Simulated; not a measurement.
Geometry (Å), basis def2-TZVP:
```xyz
2

N      0.54473    -0.03377    -0.00435
N     -0.60834     0.03864     0.01982
```

Output of a run of the program:

```
WARN dft: RAYON_NUM_THREADS=1 ignored (pool sized by the plan → 1); use --threads N
Functional definition: B3LYP
integrals: 0.01 GiB planned
310 factors; their error is unknown
mean field: 0.13 GiB planned
mean field evaluation 1: about -2973.3842 eV, gradient 1.6e1 eV
mean field evaluation 2: about -2973.7116 eV, gradient 1.3e1 eV
mean field evaluation 4: about -2974.4015 eV, gradient 3.8e-2 eV
mean field evaluation 8: about -2974.4147 eV, gradient 2.6e-3 eV
mean field evaluation 16: about -2974.4309 eV, gradient 8.0e-1 eV
mean field evaluation 32: about -2974.6057 eV, gradient 3.2e-6 eV
mean field -2974.60565101 eV, -109.3147414143 hartree, gradient 2.1e-7 eV, S^2 2.004817; 2 other end points of the search recorded, 0 dependent functions left out
the calculation of the forces begins
reference -2974.60580337 eV, -109.3147470135 hartree; 8, 6 occupied and 54, 56 virtual orbitals, 310 factors
relax step   1: F+E_penalty+E_count = -2974.62612420 eV  Δ(F+E_penalty+E_count) = +0.000e0 eV  max|allowed force component| = 1.104e1 eV/Å  Δτ_max = 0.0000 Å  (138 SCF iters, accepted)
these checks for a lower state are left out or cut short: starts, cluster_reference, orbital_swaps, neighbouring_geometries, increment
integrals: 0.01 GiB planned
310 factors; their error is unknown
mean field: 0.13 GiB planned
mean field -2975.15858203 eV, -109.3350612548 hartree, gradient 1.5e-5 eV, S^2 2.005086; 0 other end points of the search recorded, 0 dependent functions left out
the calculation of the forces begins
reference -2975.15873782 eV, -109.3350669799 hartree; 8, 6 occupied and 54, 56 virtual orbitals, 310 factors
relax step   2: F+E_penalty+E_count = -2975.17904300 eV  Δ(F+E_penalty+E_count) = -5.529e-1 eV  max|allowed force component| = 1.432e0 eV/Å  Δτ_max = 0.0479 Å  (33 SCF iters, accepted)
these checks for a lower state are left out or cut short: starts, cluster_reference, orbital_swaps, neighbouring_geometries, increment
integrals: 0.01 GiB planned
310 factors; their error is unknown
mean field: 0.13 GiB planned
mean field -2975.17332525 eV, -109.3356030582 hartree, gradient 1.5e-5 eV, S^2 2.005139; 0 other end points of the search recorded, 0 dependent functions left out
the calculation of the forces begins
reference -2975.17348160 eV, -109.3356088036 hartree; 8, 6 occupied and 54, 56 virtual orbitals, 310 factors
relax step   3: F+E_penalty+E_count = -2975.19378270 eV  Δ(F+E_penalty+E_count) = -1.474e-2 eV  max|allowed force component| = 4.844e-2 eV/Å  Δτ_max = 0.0109 Å  (35 SCF iters, accepted)
these checks for a lower state are left out or cut short: starts, cluster_reference, orbital_swaps, neighbouring_geometries, increment
integrals: 0.01 GiB planned
310 factors; their error is unknown
mean field: 0.13 GiB planned
mean field evaluation 64: about -2975.1733 eV, gradient 1.5e-5 eV
mean field -2975.17332978 eV, -109.3356032245 hartree, gradient 1.5e-5 eV, S^2 2.005136; 0 other end points of the search recorded, 0 dependent functions left out
the calculation of the forces begins
reference -2975.17348609 eV, -109.3356089687 hartree; 8, 6 occupied and 54, 56 virtual orbitals, 310 factors
relax step   4: F+E_penalty+E_count = -2975.19378746 eV  Δ(F+E_penalty+E_count) = -4.763e-6 eV  max|allowed force component| = 4.190e-2 eV/Å  Δτ_max = 0.0007 Å  (36 SCF iters, accepted)
these checks for a lower state are left out or cut short: starts, cluster_reference, orbital_swaps, neighbouring_geometries, increment
integrals: 0.01 GiB planned
310 factors; their error is unknown
mean field: 0.13 GiB planned
mean field -2975.17334372 eV, -109.3356037366 hartree, gradient 1.5e-5 eV, S^2 2.005138; 0 other end points of the search recorded, 0 dependent functions left out
the calculation of the forces begins
reference -2975.17350004 eV, -109.3356094814 hartree; 8, 6 occupied and 54, 56 virtual orbitals, 310 factors
relax step   5: F+E_penalty+E_count = -2975.19380129 eV  Δ(F+E_penalty+E_count) = -1.383e-5 eV  max|allowed force component| = 2.004e-5 eV/Å  Δτ_max = 0.0003 Å  (37 SCF iters, accepted)
integrals: 0.01 GiB planned
310 factors; their error is unknown
mean field: 0.13 GiB planned
mean field evaluation 96: about -2975.1802 eV, gradient 6.1e-3 eV
mean field -2975.17334372 eV, -109.3356037366 hartree, gradient 1.5e-5 eV, S^2 2.005138; 5 other end points of the search recorded, 0 dependent functions left out
the calculation of the forces begins
reference -2975.17350004 eV, -109.3356094814 hartree; 8, 6 occupied and 54, 56 virtual orbitals, 310 factors
Total energy: -2975.19395761 eV, -109.3363612834 hartree
Atom 0 at     0.603032    -0.037434    -0.005571 Å, force    -0.000020     0.000001     0.000000 eV/Å
Atom 1 at    -0.666645     0.042301     0.021041 Å, force     0.000020    -0.000001    -0.000000 eV/Å
Dipole moment:    -0.000000     0.000000     0.000000 e Å
```

Problem. Write an input that produces this run.

Solution. The 8 and 6 occupied orbitals and S^2 near 2 show that this run relaxes N2 as a triplet, an excited state; the ground state is a closed-shell singlet. Several inputs could match; the one computed here: 
Input:
```yaml
crystal:
  periodic: [false, false, false]
  atoms:
    - {symbol: N, position_ang: [0.54473039, -0.03377302, -0.00434927]}
    - {symbol: N, position_ang: [-0.60834344, 0.03863957, 0.01981913]}
basis:
  gaussian:
    orbitals: def2-TZVP
hamiltonian:
  xc: b3lyp
  dispersion: d3bj
magnetization: {spin_polarized: true, initial_magnetization: 2}
relax: {f_tol: 0.002, max_steps: 150}
```
